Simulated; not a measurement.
Band gap (eV) of solids built of layers or, in trigonal Se and Te, of helical chains, at two levels: PBE (plane waves, PAW), and r²SCAN (PAW).

PBE values are at the measured cell, r²SCAN values at the measured cell.

```
solid                  PBE  r²SCAN  shift (eV)
--------------------  ----  ------  ----------
1T (CdI2-type) MgI2   3.49    4.11       +0.62
tetradymite Bi2Te3    0.29    0.52       +0.23
2H MoTe2              0.71    0.82       +0.11
trigonal Te           0.16    0.32       +0.16
litharge SnO          0.06    0.19       +0.13
1T (CdI2-type) SnSe2  0.53    0.81       +0.28
rhombohedral A7 As    0.00    0.00        0.00
graphite              0.00    0.00        0.00
litharge PbO          1.20    1.51       +0.31
trigonal Se           1.02    1.27       +0.25
```

The shifts run from 0.00 eV to +0.62 eV, with a median of +0.20 eV.

Over all 10 rows r²SCAN is the larger in 8.

The program's runs of these crystals have no spin polarisation.

Levels without +SOC have no spin–orbit coupling; where heavier elements are present it shifts gaps, mostly down, and can invert bands. A gap of zero means that the bands touch or overlap. Density-functional gaps are differences of (generalised) Kohn–Sham levels. The program's density-functional and Hartree–Fock values are scalar-relativistic unless marked +SOC, with PAW data made under PBE.
